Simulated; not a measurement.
Input file:

```yaml
crystal:
  periodic: [false, false, false]
  atoms:
    - {symbol: Se, position_ang: [0.000000, 0.000000, 0.000000]}
    - {symbol: Be, position_ang: [0.000000, 0.000000, 1.867800]}
basis:
  gaussian: {orbitals: STO-3G, fitting: {mean_field: def2-universal-jkfit}}
magnetization: {spin_polarized: false, initial_magnetization: 2}
correlation: {method: sc_nevpt2, electrons: valence, active_space: {window: {electrons: 4, orbitals: 4}, places: [1, 2]}}
accuracy: high
```

```sh
$ dft run in.yaml --threads 1 --pin off --events-out ev --progress --plain --max-ram 2393MiB
```

Q: One thing in this input was set wrong on purpose, beside settings that are merely unusual. What is the gravest fault, and what does the program do?

A: Two definitions of the active space. How the run ends: refused.
```
Error: invalid value for `correlation.active_space`: name one of window, places and ras
```

Timing: the calculation behind this (2 atoms in its input) lasted 0.03 s of wall time on one thread of Arm Neoverse V1. The host was shared, so the time is rough. The program was a development build.
